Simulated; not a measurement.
The input, for the program:

```yaml
crystal:
  periodic: [false, false, false]
  atoms:
    - {symbol: Ge, position_ang: [0.000000, 0.000000, 0.000000]}
    - {symbol: F, position_ang: [0.000000, 0.000000, 1.762500]}
basis:
  gaussian: {orbitals: cc-pVDZ}
total_charge: 1
magnetization: {spin_polarized: true, initial_magnetization: 4}
correlation: {method: ccsd_t, electrons: all}
accuracy: high
```

```sh
$ dft run in.yaml --threads 1 --pin off --events-out ev --progress --plain --max-ram 2393MiB
```

The program prints:

```
748 factors; integrals over basis functions are off by at most 4.4e-9 eV
mean field evaluation 1: about -59161.6359 eV, gradient 1.5e1 eV
mean field evaluation 2: about -59161.7106 eV, gradient 1.5e1 eV
mean field evaluation 4: about -59163.0569 eV, gradient 2.4e0 eV
mean field evaluation 8: about -59163.1321 eV, gradient 2.3e-1 eV
mean field evaluation 16: about -59163.1329 eV, gradient 1.5e-8 eV
mean field evaluation 32: about -59163.1329 eV, gradient 7.7e-5 eV
mean field evaluation 64: about -59161.3979 eV, gradient 4.0e-2 eV
mean field evaluation 96: about -59160.1614 eV, gradient 2.3e0 eV
mean field evaluation 128: about -59163.1163 eV, gradient 8.6e-1 eV
mean field evaluation 160: about -59160.2180 eV, gradient 7.5e-1 eV
mean field evaluation 192: about -59161.3979 eV, gradient 2.4e-4 eV
mean field -59163.13286142 eV, -2174.2050304454 hartree, gradient 3.5e-8 eV, S^2 6.005146; 5 other end points of the search recorded, 0 dependent functions left out
determinant -59163.13286142 eV, -2174.2050304454 hartree, with singles and doubles -59168.45160204 eV, -2174.4004905581 hartree
determinant -59161.39792412 eV, -2174.1412726758 hartree, with singles and doubles -59166.62510925 eV, -2174.3333681862 hartree
determinant -59160.22896827 eV, -2174.0983143406 hartree, with singles and doubles -59165.61903545 eV, -2174.2963956559 hartree
determinant -59160.04649856 eV, -2174.0916087024 hartree, with singles and doubles -59165.44490329 eV, -2174.2899964170 hartree
reference -59163.13286142 eV, -2174.2050304454 hartree; 22, 18 occupied and 19, 23 virtual orbitals, 748 factors
second order -4.90163752 eV of doubles, -0.00000000 eV of singles
cycle   1  -5.31901624 eV  change   -2.8e-4 eV  update   7.4e-4
cycle   2  -5.31923995 eV  change   -2.2e-4 eV  update   5.6e-4
cycle   3  -5.31928644 eV  change   -4.6e-5 eV  update   3.0e-4
cycle   4  -5.31926882 eV  change    1.8e-5 eV  update   8.9e-5
cycle   5  -5.31937224 eV  change   -1.0e-4 eV  update   2.0e-5
cycle   6  -5.31939324 eV  change   -2.1e-5 eV  update   6.5e-6
cycle   7  -5.31938863 eV  change    4.6e-6 eV  update   1.9e-6
cycle   8  -5.31938708 eV  change    1.5e-6 eV  update   7.3e-7
cycle   9  -5.31938707 eV  change    1.7e-8 eV  update   2.4e-7
cycle  10  -5.31938703 eV  change    4.3e-8 eV  update   6.0e-8
cycle  11  -5.31938701 eV  change    1.5e-8 eV  update   2.2e-8
cycle  12  -5.31938700 eV  change    1.3e-8 eV  update   9.9e-9
cycle  13  -5.31938673 eV  change    2.7e-7 eV  update   4.1e-8
cycle  14  -5.31938671 eV  change    2.0e-8 eV  update   1.3e-8
cycle  15  -5.31938671 eV  change    4.1e-9 eV  update   4.2e-9
perturbative correction -0.08440916 eV, -0.0031019792 hartree
Total energy: -59168.53665728 eV, -2174.4036162804 hartree
```

Ran on 1 thread of Arm Neoverse V2, shared host: 9.5 s wall, 0.2 GiB peak host memory.
